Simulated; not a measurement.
A run for the program: R-PBE/def2-TZVPPD on C2H6 (SMILES CC) with ghost functions, monomers drawn apart or pushed together. Files ending in .json are basis or fitting sets from the Basis Set Exchange.

Input:
```yaml
crystal:
  periodic: [false, false, false]
  atoms:
    - {symbol: C, position_ang: [1.05391665, 0.29326892, 5.65682676]}
    - {symbol: C, position_ang: [-0.39379881, -0.14654454, 5.46128251]}
    - {symbol: H, position_ang: [1.55013642, 0.46284818, 4.69955563]}
    - {symbol: H, position_ang: [1.62834084, -0.46239134, 6.19628244]}
    - {symbol: H, position_ang: [1.11226847, 1.22228681, 6.22729493]}
    - {symbol: H, position_ang: [-0.96940648, 0.60873069, 4.92240583]}
    - {symbol: H, position_ang: [-0.89061510, -0.31589747, 6.41860299]}
    - {symbol: H, position_ang: [-0.45327288, -1.07656449, 4.89239419]}
basis:
  gaussian:
    orbitals: def2-TZVPPD.json
    ghost_atoms:
      - {symbol: Si, position_ang: [-0.26225026, -0.05828708, 0.21814180]}
      - {symbol: H, position_ang: [-0.04980039, 1.27412395, 0.82569890]}
      - {symbol: H, position_ang: [-1.64617342, -0.50909630, 0.48457646]}
      - {symbol: H, position_ang: [0.69436918, -1.02382723, 0.80310152]}
      - {symbol: H, position_ang: [-0.04378069, 0.02655886, -1.24399954]}
hamiltonian:
  xc: {name: PBE}
scf: {lower_state_search: off}
```

Output:

```
Functional definition: PBE
[...]
these checks for a lower state are left out or cut short: stability, starts, cluster_reference, orbital_swaps, neighbouring_geometries, increment
integrals: 0.18 GiB planned
1212 factors; their error is unknown
mean field: 1.41 GiB planned
mean field evaluation 1: about -2158.6531 eV, gradient 6.8e1 eV
mean field evaluation 2: about -2138.8547 eV, gradient 1.0e2 eV
mean field evaluation 4: about -2169.6622 eV, gradient 2.0e0 eV
mean field evaluation 8: about -2169.6718 eV, gradient 2.4e-2 eV
mean field evaluation 16: about -2169.6404 eV, gradient 2.4e-5 eV
mean field -2169.64035684 eV, -79.7328124786 hartree, gradient 5.2e-6 eV, S^2 0.000000; 0 other end points of the search recorded, 0 dependent functions left out
reference -2169.64039809 eV, -79.7328139947 hartree; 9, 9 occupied and 283, 283 virtual orbitals, 1212 factors
Total energy: -2169.64039809 eV, -79.7328139947 hartree
Checks for a lower state left out: stability, starts, cluster_reference, orbital_swaps, neighbouring_geometries, increment
```

The run converged.

Cost: roughly 2.5 core-seconds.
